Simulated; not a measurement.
System: Sc, charge 1, triplet.

Property: second ionisation energy (Sc++ (doublet) against Sc+ (triplet)), in eV. Radicals and triplets start from unrestricted determinants; spin-orbit coupling is neglected. The -DK rows use spin-free X2C, correlate 3s3p of the metal (1s2s2p frozen) and give its partners the cc-pVXZ-DK valence sets. CBS(X,Y): correlation extrapolated as X^-3, Hartree-Fock from the larger set. A bracket is a step between two methods taken in the basis named. Functionals run without relativity, which enters their misses. Double hybrids freeze cores in their MP2 part. Open-shell metal atoms are single determinants of the lowest configuration found, not pure terms.

Measured: 12.80 eV (NIST values in pymatgen's periodic table), between the lowest fine-structure levels.

```csv
level,program,second ionisation energy (eV),error against that value
HF/cc-pwCVTZ-DK,unnamed code,12.22,-0.58
PBE/def2-TZVPD,unnamed code,13.26,0.46
r2SCAN/def2-TZVPD,unnamed code,13.12,0.32
B3LYP/def2-TZVPD,unnamed code,13.15,0.35
PBE0/def2-TZVPD,unnamed code,12.98,0.18
r2SCANh/def2-TZVPD,unnamed code,13.03,0.23
wB97X-V/def2-TZVPD,unnamed code,12.69,-0.11
B2PLYP/def2-TZVPD,unnamed code,12.68,-0.12
MP2/cc-pwCVTZ-DK,unnamed code,12.78,-0.02
"CCSD/CBS(cc-pwCVTZ-DK,cc-pwCVQZ-DK)",unnamed code,12.76,-0.04
CCSD(T)/cc-pwCVTZ-DK,unnamed code,12.79,-0.01
CCSDT(Q)/cc-pwCVTZ-DK,unnamed code,12.79,-0.01
CCSDT(Q)/cc-pwCVQZ-DK,unnamed code,12.80,0.00
"CCSD(T)/CBS(cc-pwCVTZ-DK,cc-pwCVQZ-DK) + [CCSDT(Q) - CCSD(T)]/cc-pwCVQZ-DK",unnamed code,12.80,0.00
```

The program is a code for electronic structure.
